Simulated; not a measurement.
Debugging an active-space calculation of BH₃P₂, SMILES B1PP1 (the DFT code, driven from Python).

Script `cas_bh3p2.py`:
```python
"""Static correlation in BH3P2: natural occupations of an active space."""

from dataclasses import dataclass

import dft as az


@dataclass(frozen=True)
class Options:
    basis_set: str = "cc-pVDZX"


cfg = Options()


def main() -> None:
    mol = (
        az.Crystal.molecule()
        .atom("B", (-0.7351, -0.4455, -0.3967))
        .atom("P", (0.7093, 0.9395, -0.4816))
        .atom("P", (0.4847, -0.3199, 1.1104))
        .atom("H", (-1.6639, -0.8751, -0.9105))
        .atom("H", (1.5749, 0.0357, -1.248))
        .atom("H", (-0.3279, 0.6013, 1.8803))
    )

    calc = (
        mol.calculation()
        .basis(gaussian=cfg.basis_set)
        .correlation(active_electrons=2, active_orbitals=3)
    )
    for method in [None, "sc_nevpt2"]:
        report = (calc if method is None else calc.correlation(method)).run(threads=1).report
        space = report["configurations"]
        state = space["states"][0]
        print(method or "casscf", f"total {report['free_energy_ev'] / 27.211386246:.6f} Ha, active-space state {state['energy']['hartree']:.6f} Ha, mean field {report['reference_energy_ev'] / 27.211386246:.6f} Ha")
        print("  determinants", state["n_determinants"], " natural occupations", [round(n, 3) for n in space["natural_occupations"]])


if __name__ == "__main__":
    main()
```

Running `python cas_bh3p2.py` prints:
```text
Traceback (most recent call last):
  File "cas_bh3p2.py", line 41, in <module>
    main()
    ~~~~^^
  File "cas_bh3p2.py", line 33, in main
    report = (calc if method is None else calc.correlation(method)).run(threads=1).report
             ~~~~~~~~~~~~~~~~~~~~~~~~~~~~~~~~~~~~~~~~~~~~~~~~~~~~~~~~~~^^^^^^^^^^^
  ...
dft.GaussianBasisError: pseudopotentials/gaussian/cc-pvdzx.bse can't be read: No such file or directory (os error 2)
```
(Library frames cut from the traceback.)

Find the fault and give the corrected script.

The fault: the library has no basis set of that name. Mended:

```diff
--- before
+++ after
@@ -9,3 +9,3 @@
 class Options:
-    basis_set: str = "cc-pVDZX"
+    basis_set: str = "cc-pVDZ"
```

With that change:

```console
$ python cas_bh3p2.py
casscf total -707.863679 Ha, active-space state -707.863679 Ha, mean field -707.845994 Ha
  determinants 9  natural occupations [1.962, 0.031, 0.007]
sc_nevpt2 total -708.158953 Ha, active-space state -707.863669 Ha, mean field -707.845994 Ha
  determinants 9  natural occupations [1.962, 0.031, 0.007]
```

Notes:
- Total energies depend on the basis set; only differences at equal settings carry meaning.
- The geometry is a force-field or estimated start, not a minimum of this method, and the basis set is short of its limit. The active space starts as a window about the frontier orbitals and is then optimised, not chosen by chemistry.
- Finished in 12 s on 1 thread of Arm Neoverse V1 (shared host), peak memory 0.19 GiB.
